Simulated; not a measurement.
The input, for the program:

```yaml
crystal:
  periodic: [false, false, false]
  atoms:
    - {symbol: Al, position_ang: [0.000000, -0.161907, 1.302080]}
    - {symbol: Al, position_ang: [0.000000, 0.145101, -1.314698]}
    - {symbol: H, position_ang: [0.000000, 1.602191, 2.626615]}
    - {symbol: H, position_ang: [0.000000, -1.152301, -2.288825]}
basis:
  gaussian: {orbitals: "6-31++G**"}
correlation: {method: fic_mrcisd_q, electrons: valence, active_space: {window: {electrons: 2, orbitals: 2}, states: [{multiplicity: 2, weights: [0]}]}}
accuracy: high
```

```sh
$ dft run in.yaml --threads 1 --pin off --events-out ev --progress --plain --max-ram 2393MiB
```

Question: What does the program do with this input?

Answer: Refused. The input was made wrong on purpose (impossible set of states or weights), so the run isn't a sound calculation of what was asked.
```
Error: set 0 asks for 1 states and needs as many positive weights; it has [0.0]
```

Run time: the run behind this (4 atoms in its input) lasted 0.03 s of wall time on one thread of Arm Neoverse V1. The host was shared with other jobs. The program was a development build.
